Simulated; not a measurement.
Input (PBE0/def2-SVP):

Input:
```yaml
crystal:
  periodic: [false, false, false]
  atoms:
    - {symbol: Al, position_ang: [-0.00383302, 0.77670458, 0.02693831]}
    - {symbol: Cl, position_ang: [1.82205043, -0.28761349, -0.02117671]}
    - {symbol: Cl, position_ang: [-1.81911930, -0.30633707, 0.00057682]}
basis:
  gaussian:
    orbitals: def2-SVP
hamiltonian:
  xc: {name: PBE0}
magnetization: {spin_polarized: true, initial_magnetization: 1}
```

Output:

```
WARN dft: RAYON_NUM_THREADS=4 ignored (pool sized by the plan → 4); use --threads N
Functional definition: PBE0
integrals: 0.01 GiB planned
476 factors; integrals over basis functions are off by at most 6.4e-4 eV
mean field: 0.24 GiB planned
mean field evaluation 1: about -31622.6958 eV, gradient 1.1e1 eV
mean field evaluation 2: about -31622.5849 eV, gradient 1.3e1 eV
mean field evaluation 4: about -31623.5584 eV, gradient 3.4e-1 eV
mean field evaluation 8: about -31623.6176 eV, gradient 1.3e-2 eV
mean field -31623.61756317 eV, -1162.1465101886 hartree, gradient 3.2e-5 eV, S^2 0.751838; 0 other end points of the search recorded, 0 dependent functions left out
reference -31623.61758710 eV, -1162.1465110680 hartree; 24, 23 occupied and 30, 31 virtual orbitals, 476 factors
Total energy: -31623.61758710 eV, -1162.1465110680 hartree
```
